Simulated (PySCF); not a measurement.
**BH3F− (SMILES [BH3-]F): CCSDT(Q)/STO-6G**

Aim: the energy change on altering one bond length of BH3F− at CCSDT(Q)/STO-6G, from 2 runs. The job is set up through a Python script.

Program for the calculation: PySCF 2.14.0.

11 further runs of the same task are left out: 3 that didn't finish, 8 set aside as unsound or not needed.

### 1 The structure to begin with

The species is BH3F− (5 atoms), meant as a singlet with charge -1. SMILES: `[BH3-]F`. The shape is that of a GFN2-xTB optimisation.

Bond lengths: B1–F2 1.447 Å, B1–H3 1.227 Å, B1–H4 1.228 Å, B1–H5 1.228 Å. Angles: F2–B1–H3 108.4°, F2–B1–H4 108.4°, F2–B1–H5 108.4°, H3–B1–H4 110.7°, H3–B1–H5 110.5°, H4–B1–H5 110.5°.

### 2 A single-point energy at CCSDT(Q)/STO-6G

File calc.py:

```python
# [BH3-]F
from pyscf import gto, scf, cc

mol = gto.M(
    atom='''
B     -0.067558     0.055331    -0.064043
F      1.616755    -1.356653     1.562747
H     -2.016980     0.499285     1.111348
H     -0.518843    -1.230760    -1.941769
H      0.986607     2.032778    -0.668283
''',
    unit='bohr',
    max_memory=1860,
    basis='sto-6g',
    verbose=3,
    charge=-1,
)

mf = scf.RHF(mol)
mf.conv_tol = 1e-10
mf.kernel()
if not mf.converged:
    mf = mf.newton().run(mf.mo_coeff, mf.mo_occ)

mycc = cc.CCSDT(mf, frozen=2)
mycc.kernel()
e_bracket, e_q = mycc.ccsdt_q()
e_tot = mycc.e_tot + e_q
print('Final energy', e_tot)
```

Run with:

```
$ OMP_NUM_THREADS=1 python calc.py
```

What it wrote:

```text
converged SCF energy = -125.235840753357
_make_eris_incore_RCCSDT

WARN: A large `blksize` is being used, which may cause large memory consumption
      for storing contraction intermediates. If memory is sufficient, consider using
      `pyscf.cc.rccsdt_highm.RCCSDT` instead.

RCCSDT converged
E(RCCSDT) = -125.3122002191799   E_corr = -0.07635946582302097
E_corr(same-spin) = -0.00387672340059381
E_corr(oppo-spin) = -0.0724827424224272
_make_eris_incore_RCCSDT
Final energy -125.31217759328263
```

Run time: 1.8 s. Hardware: 1 thread of Arm Neoverse V1, shared host; peak memory 0.1 GiB.

### 3 The distorted shape at the same level

File calc.py:

```python
from pyscf import gto, scf, cc

molecule = gto.M(
    atom='''
B       -0.147312      -0.179993       0.030057
F        0.743988      -0.927183       0.890917
H       -1.178902       0.054937       0.652047
H       -0.386122      -0.860563      -0.963593
H        0.522090       1.075700      -0.353640
''',
    verbose=4,
    max_memory=1860,
    basis='sto-6g',
    charge=-1,
)

mf = scf.RHF(molecule)
mf.conv_tol = 1e-10
mf.kernel()
if not mf.converged:
    mf = mf.newton().run(mf.mo_coeff, mf.mo_occ)

mycc = cc.CCSDT(mf, frozen=2)
mycc.kernel()
e_bracket, e_q = mycc.ccsdt_q()
etot = mycc.e_tot + e_q
print('E(%s) = %.9f' % ('CCSDT(Q)', etot))
```

Run with:

```
$ OMP_NUM_THREADS=1 python calc.py
```

What it wrote:

```text
PySCF version 2.14.0

[INPUT] num. atoms = 5
[INPUT] num. electrons = 18
[INPUT] charge = -1
[INPUT] spin (= nelec alpha-beta = 2S) = 0
[INPUT] symmetry False subgroup None
[INPUT] Mole.unit = angstrom
[INPUT] Symbol           X                Y                Z      unit          X                Y                Z       unit  Magmom
[INPUT]  1 B     -0.147312000000  -0.179993000000   0.030057000000 AA   -0.278379334862  -0.340137474339   0.056799498126 Bohr   0.0
[INPUT]  2 F      0.743988000000  -0.927183000000   0.890917000000 AA    1.405933559963  -1.752121937353   1.683589129719 Bohr   0.0
[INPUT]  3 H     -1.178902000000   0.054937000000   0.652047000000 AA   -2.227801907702   0.103815884105   1.232190250344 Bohr   0.0
[INPUT]  4 H     -0.386122000000  -0.860563000000  -0.963593000000 AA   -0.729664830669  -1.626228382934  -1.820926865548 Bohr   0.0
[INPUT]  5 H      0.522090000000   1.075700000000  -0.353640000000 AA    0.986607112374   2.032778392195  -0.668282746691 Bohr   0.0

nuclear repulsion = 29.6960860162314
number of shells = 9
number of NR pGTOs = 78
number of NR cGTOs = 13
basis = sto-6g
ecp = {}

******** <class 'pyscf.scf.hf.RHF'> ********
method = RHF
initial guess = minao
damping factor = 0
level_shift factor = 0
DIIS = <class 'pyscf.scf.diis.CDIIS'>
diis_start_cycle = 1
diis_space = 8
diis_damp = 0
SCF conv_tol = 1e-10
SCF conv_tol_grad = None
SCF max_cycles = 50
direct_scf = True
direct_scf_tol = 1e-13
Set gradient conv threshold to 1e-05
Initial guess from minao.
init E= -124.90788118641
  HOMO = -0.269109040466577  LUMO = 0.414417331921028  gap/eV = 18.59970
cycle= 1 E= -125.154472344109  delta_E= -0.247  |g|= 0.32  |ddm|= 2.13
  HOMO = 0.0326033464536883  LUMO = 0.838498856392411  gap/eV = 21.92953
cycle= 2 E= -125.203437555886  delta_E= -0.049  |g|= 0.0609  |ddm|= 0.545
  HOMO = -0.0227535845503684  LUMO = 0.862064915006643  gap/eV = 24.07714
cycle= 3 E= -125.205349571411  delta_E= -0.00191  |g|= 0.0162  |ddm|= 0.105
  HOMO = -0.0253714792751145  LUMO = 0.858541730810998  gap/eV = 24.05250
cycle= 4 E= -125.205519316754  delta_E= -0.00017  |g|= 0.00285  |ddm|= 0.037
  HOMO = -0.0250863042450762  LUMO = 0.859828644493672  gap/eV = 24.07976
cycle= 5 E= -125.205524669938  delta_E= -5.35e-06  |g|= 0.000543  |ddm|= 0.00687
  HOMO = -0.0252261361733761  LUMO = 0.859804320117541  gap/eV = 24.08291
cycle= 6 E= -125.205524853299  delta_E= -1.83e-07  |g|= 2.06e-05  |ddm|= 0.00135
  HOMO = -0.0252310794473414  LUMO = 0.859800930476229  gap/eV = 24.08295
cycle= 7 E= -125.205524853526  delta_E= -2.27e-10  |g|= 3.5e-06  |ddm|= 4.23e-05
  HOMO = -0.0252311182253526  LUMO = 0.859801000381393  gap/eV = 24.08295
cycle= 8 E= -125.205524853534  delta_E= -8.13e-12  |g|= 8.26e-07  |ddm|= 7.96e-06
  HOMO = -0.0252311325385033  LUMO = 0.859800988851768  gap/eV = 24.08295
Extra cycle  E= -125.205524853535  delta_E= -4.55e-13  |g|= 3.72e-07  |ddm|= 1.52e-06
converged SCF energy = -125.205524853535

******** <class 'pyscf.cc.rccsdt.RCCSDT'> ********
RCCSDT nocc = 7, nmo = 11
Allocating only the i<=j<=k part of the T3 amplitude in memory
frozen orbitals 2
max_cycle = 50
conv_tol = 1e-07
conv_tol_normt = 1e-06
diis with the T3 amplitude
diis_space = 6
diis_start_cycle = 0
diis_start_energy_diff = 1e+09
einsum_backend: numpy
_make_eris_incore_RCCSDT
blksize  7    blksize_oovv  4    blksize_oooo  4    blksize_vvvv  1

WARN: A large `blksize` is being used, which may cause large memory consumption
      for storing contraction intermediates. If memory is sufficient, consider using
      `pyscf.cc.rccsdt_highm.RCCSDT` instead.

Approximate memory usage estimate
    T3 memory                42.0 KB
    R3 memory                42.0 KB
    Symmetrized T3 memory    28.0 KB
    ERIs memory               114 KB
    T1-ERIs memory            114 KB
    Intermediates memory      114 KB
    Block workspace          88.0 KB
    T3 einsum buffer         88.0 KB
Total estimated memory        631 KB
Init t2, MP2 energy = -125.265418808959  E_corr(MP2) -0.059893955425
Init E_corr(RCCSDT) = -0.0598939554246815
cycle =  1  E_corr(RCCSDT) = -0.074515335053  dE = -1.462137962801e-02  norm(d tamps) = 5.20935090e-02
cycle =  2  E_corr(RCCSDT) = -0.081212537587  dE = -6.697202533971e-03  norm(d tamps) = 2.09640405e-02
cycle =  3  E_corr(RCCSDT) = -0.083368635033  dE = -2.156097446051e-03  norm(d tamps) = 8.90844372e-03
cycle =  4  E_corr(RCCSDT) = -0.084777905501  dE = -1.409270467936e-03  norm(d tamps) = 4.59700410e-03
cycle =  5  E_corr(RCCSDT) = -0.084791087930  dE = -1.318242901845e-05  norm(d tamps) = 6.41908706e-04
cycle =  6  E_corr(RCCSDT) = -0.084786913722  dE =  4.174207624358e-06  norm(d tamps) = 2.91603513e-04
cycle =  7  E_corr(RCCSDT) = -0.084786517042  dE =  3.966803164834e-07  norm(d tamps) = 5.72792683e-05
cycle =  8  E_corr(RCCSDT) = -0.084786599985  dE = -8.294322610680e-08  norm(d tamps) = 2.04181030e-05
cycle =  9  E_corr(RCCSDT) = -0.084786640512  dE = -4.052726218506e-08  norm(d tamps) = 8.21216574e-06
cycle = 10  E_corr(RCCSDT) = -0.084786714520  dE = -7.400819287962e-08  norm(d tamps) = 1.61833819e-06
cycle = 11  E_corr(RCCSDT) = -0.084786750632  dE = -3.611184218322e-08  norm(d tamps) = 6.61670556e-07
RCCSDT converged
E(RCCSDT) = -125.2903116041669   E_corr = -0.08478675063224744
E_corr(same-spin) = -0.00454182075470839
E_corr(oppo-spin) = -0.0802449298775391
_make_eris_incore_RCCSDT
[Q] correction =  1.445465634484e-04    (Q) correction =  3.659357769257e-05
E(CCSDT(Q)) = -125.290275011
```

Run time: 1.6 s. Hardware: 1 thread of Arm Neoverse V1, shared host; peak memory 0.1 GiB.

### 4 Summary of results

At CCSDT(Q)/STO-6G, 2 core orbitals frozen:

| quantity | value |
| --- | --- |
| first shape: total energy | -125.31218 Eh |
| first shape: HOMO energy (Hartree–Fock orbitals) | -1.05 eV |
| first shape: LUMO energy (Hartree–Fock orbitals) | 26.30 eV |
| first shape: HOMO–LUMO gap (to an unbound level, set by the basis) | 27.35 eV |
| first shape: correlation energy (2 core orbitals frozen) | -76.3 mEh |
| first shape: T1 diagnostic | 0.006 |
| distorted shape: total energy | -125.29028 Eh |
| distorted shape: HOMO energy (Hartree–Fock orbitals) | -0.69 eV |
| distorted shape: LUMO energy (Hartree–Fock orbitals) | 23.40 eV |
| distorted shape: HOMO–LUMO gap (to an unbound level, set by the basis) | 24.08 eV |
| distorted shape: correlation energy (2 core orbitals frozen) | -84.8 mEh |
| distorted shape: T1 diagnostic | 0.007 |
| energy change with the B1–H5 bond stretched from 1.228 to 1.474 Å | 0.596 eV |

**Reading.** With the B1–H5 bond stretched from 1.228 to 1.474 Å the energy rises by 0.60 eV (13.7 kcal/mol). The first shape isn't relaxed at this level, so the change isn't measured from a minimum. The minimal basis adds a large error of its own.
